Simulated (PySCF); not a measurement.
**the pair HS2···H at 6 levels**

Wanted: a comparison of 6 runs (M06-2X/STO-3G, SVWN5/STO-3G, r2SCAN/STO-3G, MP2/STO-3G, UMP2/STO-3G, UCCSD(T)/STO-3G) of the pair HS2···H. 

The calculation is run with PySCF 2.14.0.

8 further runs of the same task are left out: 8 set aside as unsound or not needed.

**1. The system as given**

H2S2 has 4 atoms, charge 0, and is taken as a singlet. The S2–H4 distance was set to 2.412 Å, away from the relaxed value.

Bond lengths: S1–S2 2.045 Å, S1–H3 1.340 Å. Angles: S2–S1–H3 98.1°.

**2. The energy at M06-2X/STO-3G (run 1)**

The input, calc.py:

```python
from pyscf import gto, dft

molecule = gto.Mole()
molecule.atom = '''
S     -0.879786     0.164437    -1.591773
S     -0.874916     1.393767     0.042847
H      0.254474     0.598407    -2.157563
H      0.143010    -0.127830     1.612990
'''
molecule.basis = 'sto-3g'
molecule.max_memory = 1860
molecule.verbose = 3
molecule.build()

mf = dft.RKS(molecule)
mf.xc = 'm06-2x'
mf.conv_tol = 1e-10
mf.grids.level = 5
mf.kernel()
if not mf.converged:
    mf = mf.newton().run(mf.mo_coeff, mf.mo_occ)

etot = mf.e_tot
print('Final energy', etot)
```

Run with:

```
OMP_NUM_THREADS=1 python calc.py
```

The log of the run:

```text
converged SCF energy = -788.577649403836
Final energy -788.5776494038358
```

Wall time 3.9 s (1 thread of Arm Neoverse V1, shared host); peak memory 0.2 GiB.

**3. A single-point energy at SVWN5/STO-3G (run 2)**

The input, input.py:

```python
from pyscf import gto, dft

mol = gto.Mole()
mol.atom = [
    ('S', (-0.879786, 0.164437, -1.591773)),
    ('S', (-0.874916, 1.393767, 0.042847)),
    ('H', (0.254474, 0.598407, -2.157563)),
    ('H', (0.143010, -0.127830, 1.612990)),
]
mol.basis = 'sto-3g'
mol.verbose = 3
mol.max_memory = 1860
mol.build()

mf = dft.RKS(mol)
mf.xc = 'svwn'
mf.conv_tol = 1e-10
mf.grids.level = 5
mf.kernel()
if not mf.converged:
    mf = mf.newton().run(mf.mo_coeff, mf.mo_occ)

e_final = mf.e_tot
print('E(%s) = %.9f' % ('SVWN5', e_final))
```

Run with:

```
OMP_NUM_THREADS=1 python input.py
```

The log of the run:

```text
converged SCF energy = -785.75607039224
E(SVWN5) = -785.756070392
```

It took 2.5 s on 1 thread of Arm Neoverse V1, shared host; peak memory 0.14 GiB.

Runs 3 to 5 aren't shown in full; the table further down has their settings and results.

**4. The energy at UCCSD(T)/STO-3G (run 6)**

The input, input.py:

```python
from pyscf import gto, cc

molecule = gto.M(
    atom='''
S     -1.662555     0.310741    -3.008015
S     -1.653352     2.633838     0.080969
H      0.480886     1.130825    -4.077203
H      0.270250    -0.241564     3.048109
''',
    charge=0,
    unit='bohr',
    max_memory=1860,
    verbose=3,
    spin=0,
    basis='sto-3g',
)

myscf = molecule.UHF()
myscf.conv_tol = 1e-10
myscf.kernel()
if not myscf.converged:
    myscf = myscf.newton().run(myscf.mo_coeff, myscf.mo_occ)
for _ in range(3):
    mo, _, stable, _ = myscf.stability(return_status=True)
    if stable:
        break
    myscf.kernel(myscf.make_rdm1(mo, myscf.mo_occ))

mycc = cc.CCSD(myscf, frozen=10)
mycc.kernel()
e_t = mycc.ccsd_t()
e_tot = mycc.e_tot + e_t
print('E(%s) = %.9f' % ('CCSD(T)', e_tot))
```

Run with:

```
OMP_NUM_THREADS=1 python input.py
```

The log of the run:

```text
converged SCF energy = -787.266586490047  <S^2> = 3.7814729e-10  2S+1 = 1
<class 'pyscf.scf.uhf.UHF'> wavefunction has an internal instability
converged SCF energy = -787.375653284298  <S^2> = 0.92881775  2S+1 = 2.1714675
<class 'pyscf.scf.uhf.UHF'> wavefunction is stable in the internal stability analysis
E(UCCSD) = -787.4391043702699  E_corr = -0.06345108597204283
UCCSD(T) correction = -0.00190432403858996
E(CCSD(T)) = -787.441008694
```

It took 1.4 s on 1 thread of Arm Neoverse V1, shared host; peak memory 0.12 GiB.

**5. The series**

```
run            level  integration grid  frozen core orbitals  energy (Eh)  dipole moment (D) of the reference  HOMO energy (eV)  LUMO energy (eV)  wall time
  1    M06-2X/STO-3G                 5                     –  -788.577649                                1.21             -4.66              0.77      3.9 s
  2     SVWN5/STO-3G                 5                     –  -785.756070                                1.51             -1.85             -0.47      2.5 s
  3    r2SCAN/STO-3G                 5                     –  -788.551911                                1.64             -2.38             -0.76      5.4 s
  4       MP2/STO-3G                 –                    10  -787.374972                                1.10             -5.86              3.08     0.93 s
  5      UMP2/STO-3G                 –                    10  -787.412700                                0.80             -6.69              5.89     0.96 s
  6  UCCSD(T)/STO-3G                 –                    10  -787.441009                                0.80             -6.69              5.89      1.4 s
```

**6. Summary of results**

```
                                           quantity          value
                                run 6: total energy  -787.44101 Eh
        run 6: dipole moment (Hartree–Fock density)         0.80 D
         run 6: HOMO energy (Hartree–Fock orbitals)       -6.69 eV
         run 6: LUMO energy (Hartree–Fock orbitals)        5.89 eV
       run 6: HOMO–LUMO gap (Hartree–Fock orbitals)       12.58 eV
run 6: correlation energy (10 core orbitals frozen)      -65.4 mEh
                              run 6: (T) correction      -1.90 mEh
           run 6: ⟨S²⟩ of the reference determinant          0.929
                               run 6: T1 diagnostic          0.051
```

In words: Over runs 1, 2, 3 the dipole moment (its size) runs from 1.21 D (M06-2X/STO-3G) to 1.64 D (r2SCAN/STO-3G). Over runs 1, 2, 3 the HOMO–LUMO gap runs from 1.38 eV (SVWN5/STO-3G) to 5.43 eV (M06-2X/STO-3G). Totals of different functionals can't be ranked against each other. In runs 1, 2, 3, 4, 5, 6 the basis is minimal, so the values are rough. In runs 1, 2, 3, 4 a closed-shell determinant meets a far-stretched bond, which it describes badly. Spin contamination of the reference: run 6 ⟨S²⟩ = 0.93, run 5 ⟨S²⟩ = 0.93. Where it is this large, the reference is a mixture of spin states, and values that rest on it are in doubt. All runs together took 15 s, the longest 5.4 s.
